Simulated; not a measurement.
A made-up structure of C$_{2}$H$_{2}$OS, singlet:

C1  (0.379, 0.494, 0.372)
C2  (-0.177, -0.225, -0.180)
O3  (-0.576, -1.391, 0.100)
S4  (-0.844, -0.456, -1.493)
H5  (0.645, 0.132, 1.366)
H6  (0.572, 1.447, -0.165)
(Å)

It is relaxed with PBE-D4/def2-SVP and then PBE0-D4/def2-TZVP. Atoms count as bonded within 1.22 times the sum of their covalent radii (H–H: 0.88 Å). The end point is not checked to be a true minimum.

(1) Does its bonding change? (Judge from chemistry; the calculation decides.)

## Answers

(1) The calculation gives: No: no bond forms or breaks.

Where it ends: The first stage lowers the energy by 5.91 eV in 8 steps. It ends as C₂H₂OS (C=C1OS1):
```csv
atom,x (Å),y (Å),z (Å)
C1,0.4685,0.5993,0.4704
C2,-0.2192,-0.2748,-0.2256
O3,-0.7161,-1.5094,-0.1042
S4,-1.0377,-0.7321,-1.6583
H5,0.7918,0.3569,1.4741
H6,0.7126,1.5601,0.0436
```

For scale, one of the runs: PBE0-D4/def2-TZVP relaxation, 142 basis functions, launched by `dft run in.yaml --threads 2 --pin off --events-out ev --progress --plain --max-ram 4352MiB`. Hardware: 2 CPU threads of an Arm Neoverse V2, shared host. Wall time about 19 s.
